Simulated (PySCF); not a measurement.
# C5H12S (SMILES CCC(C)CS) at 6 levels

Aim: a comparison of 6 runs (B2PLYP/6-31G*, CAM-B3LYP/6-31G*, M06-L/6-31G*, PBE0/6-31G*, wB97X/6-31G*, SCS-MP2/6-31G*) of C5H12S. 

The results are computed with PySCF 2.14.0.

1 further run of the same task is left out (set aside as unsound or not needed).

## Step 1: Starting point

C5H12S: 18 atoms, total charge 0, spin state singlet. SMILES: `CCC(C)CS`. Geometry: relaxed at GFN2-xTB. This is one conformer, not always the lowest.

Some bond lengths: C1–C2 1.524 Å, C2–C3 1.532 Å, C3–C4 1.528 Å, C3–C5 1.527 Å, C5–S6 1.825 Å, C1–H7 1.087 Å, C1–H8 1.087 Å, C1–H9 1.088 Å, C2–H10 1.093 Å, C2–H11 1.093 Å, C3–H12 1.097 Å, C4–H13 1.088 Å, C4–H14 1.088 Å, C4–H15 1.086 Å, C5–H16 1.091 Å, C5–H17 1.090 Å. Some angles: C1–C2–C3 113.3°, C2–C3–C4 111.9°, C2–C3–C5 110.5°, C4–C3–C5 108.7°, C3–C5–S6 113.6°, C1–C2–H10 108.7°, C1–C2–H11 109.5°, C3–C2–H10 108.4°, C3–C2–H11 109.0°, C2–C1–H7 110.1°.

## Step 2: The energy at B2PLYP/6-31G(d) (spherical functions) (run 1)

job.py reads:

```python
from pyscf import gto, dft, mp

system = gto.Mole()
system.atom = [
    ('C', (-1.809560, -1.152540, -0.343980)),
    ('C', (-0.326550, -1.030380, -0.016080)),
    ('C', (0.186140, 0.412540, -0.052780)),
    ('C', (-0.367400, 1.243640, 1.103510)),
    ('C', (1.711790, 0.439620, 0.009810)),
    ('S', (2.517010, -0.337260, -1.432540)),
    ('H', (-2.098510, -2.200320, -0.380220)),
    ('H', (-2.422040, -0.660070, 0.407040)),
    ('H', (-2.025330, -0.705760, -1.312430)),
    ('H', (0.242020, -1.617350, -0.741330)),
    ('H', (-0.135110, -1.451450, 0.973830)),
    ('H', (-0.130300, 0.871800, -0.997600)),
    ('H', (-0.085350, 0.801610, 2.056820)),
    ('H', (0.021880, 2.259020, 1.066530)),
    ('H', (-1.451150, 1.295480, 1.052850)),
    ('H', (2.085660, 1.461800, 0.079630)),
    ('H', (2.073130, -0.127060, 0.867950)),
    ('H', (2.013670, 0.496680, -2.341030)),
]
system.basis = '6-31g*'
system.max_memory = 1860
system.verbose = 3
system.build()

calc0 = dft.RKS(system, xc='0.53*HF + 0.47*B88, 0.73*LYP')
calc0.grids.level = 5
calc0.conv_tol = 1e-10
calc0.kernel()
if not calc0.converged:
    calc0 = calc0.newton().run(calc0.mo_coeff, calc0.mo_occ)

pt = mp.MP2(calc0, frozen=10).run()
e_final = calc0.e_tot + 0.27 * pt.e_corr
print('PT2 part  %.8f' % (0.27 * pt.e_corr))
print(f'total energy: {e_final:.8f} hartree')
```

The run is started by

```
$ OMP_NUM_THREADS=1 python job.py
```

The log of the run:

```text
converged SCF energy = -595.254719206565
E(RMP2) = -596.201749447533  E_corr = -0.947030240967859
E(SCS-RMP2) = -596.195772768445  E_corr = -0.941053561880339
PT2 part  -0.25569817
total energy: -595.51041737 hartree
```

Wall time 49 s (1 thread of Intel Xeon at 2.70GHz, shared host); peak memory 0.63 GiB.

## Step 3: A single-point energy at CAM-B3LYP/6-31G(d) (spherical functions) (run 2)

run.py reads:

```python
# CCC(C)CS
from pyscf import gto, dft

mol = gto.M(
    atom='''
C     -3.419573    -2.177985    -0.650028
C     -0.617090    -1.947136    -0.030387
C      0.351754     0.779588    -0.099740
C     -0.694285     2.350139     2.085332
C      3.234814     0.830761     0.018538
S      4.756460    -0.637329    -2.707108
H     -3.965609    -4.158002    -0.718512
H     -4.576992    -1.247352     0.769194
H     -3.827319    -1.333693    -2.480133
H      0.457352    -3.056349    -1.400911
H     -0.255321    -2.742843     1.840272
H     -0.246231     1.647463    -1.885191
H     -0.161288     1.514823     3.886826
H      0.041347     4.268929     2.015450
H     -2.742276     2.448102     1.989598
H      3.941326     2.762402     0.150479
H      3.917648    -0.240109     1.640188
H      3.805285     0.938589    -4.423906
''',
    verbose=4,
    spin=0,
    basis='6-31g*',
    unit='bohr',
    max_memory=1860,
)

ks = dft.RKS(mol)
ks.xc = 'cam-b3lyp'
ks.conv_tol = 1e-10
ks.grids.level = 5
ks.kernel()
if not ks.converged:
    ks = ks.newton().run(ks.mo_coeff, ks.mo_occ)

etot = ks.e_tot
print('E(%s) = %.9f' % ('CAM-B3LYP', etot))
```

The run is started by

```
$ OMP_NUM_THREADS=1 python run.py
```

The log of the run:

```text
PySCF version 2.14.0

[... 88 lines left out ...]
converged SCF energy = -595.807157384704
E(CAM-B3LYP) = -595.807157385
```

It took 94 s on 1 thread of Intel Xeon at 2.70GHz, shared host; peak memory 0.63 GiB.

Runs 3 to 5 aren't shown in full; the table further down has their settings and results.

## Step 4: The energy at SCS-MP2/6-31G(d) (spherical functions) (run 6)

run.py reads:

```python
from pyscf import gto, mp

mol = gto.M(
    atom='''
C   -1.809560  -1.152540  -0.343980
C   -0.326550  -1.030380  -0.016080
C    0.186140   0.412540  -0.052780
C   -0.367400   1.243640   1.103510
C    1.711790   0.439620   0.009810
S    2.517010  -0.337260  -1.432540
H   -2.098510  -2.200320  -0.380220
H   -2.422040  -0.660070   0.407040
H   -2.025330  -0.705760  -1.312430
H    0.242020  -1.617350  -0.741330
H   -0.135110  -1.451450   0.973830
H   -0.130300   0.871800  -0.997600
H   -0.085350   0.801610   2.056820
H    0.021880   2.259020   1.066530
H   -1.451150   1.295480   1.052850
H    2.085660   1.461800   0.079630
H    2.073130  -0.127060   0.867950
H    2.013670   0.496680  -2.341030
''',
    spin=0,
    verbose=3,
    basis='6-31g*',
    max_memory=1860,
)

myscf = mol.RHF()
myscf.conv_tol = 1e-10
myscf.kernel()
if not myscf.converged:
    myscf = myscf.newton().run(myscf.mo_coeff, myscf.mo_occ)

pt = mp.MP2(myscf, frozen=10).run()
e_final = myscf.e_tot + 1.2 * pt.e_corr_os + pt.e_corr_ss / 3
print('E = %.10f Eh' % e_final)
```

The run is started by

```
$ OMP_NUM_THREADS=1 python run.py
```

The log of the run:

```text
converged SCF energy = -593.833634918603
E(RMP2) = -594.608971245086  E_corr = -0.775336326482187
E(SCS-RMP2) = -594.604637605495  E_corr = -0.771002686891319
E = -594.6046376055 Eh
```

Wall time 9.6 s (1 thread of Intel Xeon at 2.70GHz, shared host); peak memory 0.36 GiB.

## Step 5: All runs side by side

```
run                                   level  frozen core orbitals  integration grid  energy (Eh)  dipole moment (D) of the reference  HOMO energy (eV)  LUMO energy (eV)  wall time
  1     B2PLYP/6-31G* (spherical functions)                    10                 5  -595.510417                                1.80             -7.64              2.55       49 s
  2  CAM-B3LYP/6-31G* (spherical functions)                     –                 5  -595.807157                                1.79             -7.90              2.33       94 s
  3      M06-L/6-31G* (spherical functions)                     –                 5  -595.886016                                1.77             -5.61              0.42       85 s
  4       PBE0/6-31G* (spherical functions)                     –                 5  -595.541199                                1.84             -6.58              1.14       51 s
  5      wB97X/6-31G* (spherical functions)                     –                 5  -595.875782                                1.83             -9.00              3.35       91 s
  6    SCS-MP2/6-31G* (spherical functions)                    10                 –  -594.604638                                1.84             -9.52              4.87      9.6 s
```

## Step 6: Outcome

```
                                           quantity          value
                                run 6: total energy  -594.60464 Eh
        run 6: dipole moment (Hartree–Fock density)         1.84 D
         run 6: HOMO energy (Hartree–Fock orbitals)       -9.52 eV
         run 6: LUMO energy (Hartree–Fock orbitals)        4.87 eV
       run 6: HOMO–LUMO gap (Hartree–Fock orbitals)       14.40 eV
run 6: correlation energy (10 core orbitals frozen)     -771.0 mEh
```

**Reading.** Over runs 1, 2, 3, 4, 5 the dipole moment (its size) runs from 1.77 D (M06-L/6-31G*) to 1.84 D (PBE0/6-31G*). Over runs 1, 2, 3, 4, 5 the HOMO–LUMO gap runs from 6.03 eV (M06-L/6-31G*) to 12.36 eV (wB97X/6-31G*). Totals of different functionals can't be ranked against each other. All runs together took 6.3 min, the longest 94 s.
